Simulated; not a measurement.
The input, for the program:

```yaml
crystal:
  periodic: [false, false, false]
  atoms:
    - {symbol: N, position_ang: [-0.030066, -0.130755, 0.661245]}
    - {symbol: C, position_ang: [0.116167, 0.102607, -0.745850]}
    - {symbol: H, position_ang: [-0.282647, 0.742725, 1.141042]}
    - {symbol: H, position_ang: [-0.683794, -0.148383, -1.442336]}
basis:
  gaussian: {orbitals: cc-pVDZ, fitting: {mean_field: def2-universal-jkfit}}
magnetization: {spin_polarized: true, initial_magnetization: 3}
correlation: {method: bccd, electrons: outside_noble_gas, diis_vectors: 12}
scf: {lower_state_search: off}
```

```sh
$ dft run in.yaml --threads 1 --pin off --events-out ev --progress --plain --max-ram 2393MiB
```

Output:

```
these checks for a lower state are left out or cut short: stability, starts, cluster_reference, orbital_swaps, neighbouring_geometries, increment
188 factors; integrals over basis functions are off by at most 2.6e-1 eV
mean field evaluation 1: about -2537.7705 eV, gradient 1.2e1 eV
mean field evaluation 2: about -2538.9277 eV, gradient 4.3e0 eV
mean field evaluation 4: about -2539.2538 eV, gradient 1.1e0 eV
mean field evaluation 8: about -2539.3172 eV, gradient 2.2e-1 eV
mean field -2539.32319005 eV, -93.3184060194 hartree, gradient 2.8e-6 eV, S^2 3.762900; 0 other end points of the search recorded, 0 dependent functions left out
2 core orbitals not correlated: weight in the atoms' cores, before any rotation towards them, 1.000 or more for the frozen orbitals, at most 0.000 for the correlated occupied ones
reference -2539.32319005 eV, -93.3184060194 hartree; 7, 4 occupied and 29, 32 virtual orbitals, 188 factors
second order -5.87171083 eV of doubles, -0.00000000 eV of singles
cycle   1  -6.47840082 eV  change   -6.1e-1 eV  update   5.7e-2
cycle   2  -6.69039611 eV  change   -2.1e-1 eV  update   2.2e-2
cycle   3  -6.72246737 eV  change   -3.2e-2 eV  update   1.2e-2
cycle   4  -6.71750145 eV  change    5.0e-3 eV  update   6.4e-3
cycle   5  -6.71643530 eV  change    1.1e-3 eV  update   3.4e-3
cycle   6  -6.71610142 eV  change    3.3e-4 eV  update   2.3e-3
cycle   7  -6.71597531 eV  change    1.3e-4 eV  update   1.7e-3
cycle   8  -6.71614681 eV  change   -1.7e-4 eV  update   1.1e-3
cycle   9  -6.71618425 eV  change   -3.7e-5 eV  update   6.0e-4
cycle  10  -6.71622354 eV  change   -3.9e-5 eV  update   2.6e-4
cycle  11  -6.71632220 eV  change   -9.9e-5 eV  update   9.8e-5
cycle  12  -6.71630395 eV  change    1.8e-5 eV  update   4.5e-5
cycle  13  -6.71629413 eV  change    9.8e-6 eV  update   2.1e-5
cycle  14  -6.71630240 eV  change   -8.3e-6 eV  update   7.9e-6
Total energy: -2546.03949245 eV, -93.5652255801 hartree
Checks for a lower state left out: stability, starts, cluster_reference, orbital_swaps, neighbouring_geometries, increment
```

Ran on 1 thread of Arm Neoverse V1, shared host: 0.57 s wall, 0.16 GiB peak host memory.
